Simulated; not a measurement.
Input (RI-MP2/aug-cc-pV(T+d)Z): A basis named .json is the Basis Set Exchange file of that set.

Input:
```yaml
crystal:
  periodic: [false, false, false]
  atoms:
    - {symbol: S, position_ang: [0.00008847, 0.23160742, -0.44340035]}
    - {symbol: O, position_ang: [-0.00913114, 1.47909038, 0.36871709]}
    - {symbol: C, position_ang: [1.35685821, -0.79445686, 0.19502839]}
    - {symbol: C, position_ang: [-1.34932659, -0.80911957, 0.18682947]}
    - {symbol: H, position_ang: [1.25281814, -0.88687215, 1.27606774]}
    - {symbol: H, position_ang: [-2.27826206, -0.29833962, -0.06004470]}
    - {symbol: H, position_ang: [1.34325030, -1.77162955, -0.28833934]}
    - {symbol: H, position_ang: [2.28168311, -0.27363282, -0.04622945]}
    - {symbol: H, position_ang: [-1.32220226, -1.78607156, -0.29641485]}
    - {symbol: H, position_ang: [-1.25084331, -0.90043755, 1.26848240]}
basis:
  gaussian:
    orbitals: aug-cc-pV_T+d_Z.json
    fitting: {mean_field: def2-universal-jkfit, correlation: aug-cc-pVTZ-RIFIT.json}
total_charge: 1
magnetization: {spin_polarized: true, initial_magnetization: 1}
correlation: {method: mp2, electrons: outside_noble_gas}
```

Output:

```
WARN dft: RAYON_NUM_THREADS=4 ignored (pool sized by the plan → 4); use --threads N
Functional definition: HF
integrals: 0.51 GiB planned
463 factors; integrals over basis functions are off by at most 1.3e0 eV
mean field: 1.14 GiB planned
mean field evaluation 1: about -14996.0351 eV, gradient 4.0e1 eV
mean field evaluation 2: about -14999.4619 eV, gradient 3.2e1 eV
mean field evaluation 4: about -15003.2876 eV, gradient 3.3e0 eV
mean field evaluation 8: about -15003.7712 eV, gradient 5.1e-1 eV
mean field evaluation 16: about -15003.5840 eV, gradient 1.1e0 eV
mean field -15003.78316266 eV, -551.3788612981 hartree, gradient 5.3e-6 eV, S^2 0.778300; 4 other end points of the search recorded, 0 dependent functions left out
8 core orbitals not correlated
741 factors; their error is unknown
reference -15003.78316266 eV, -551.3788612981 hartree; 13, 12 occupied and 310, 311 virtual orbitals, 741 factors
second order -19.86918186 eV of doubles, -0.00000000 eV of singles
Total energy: -15023.65234451 eV, -552.1090402635 hartree
```
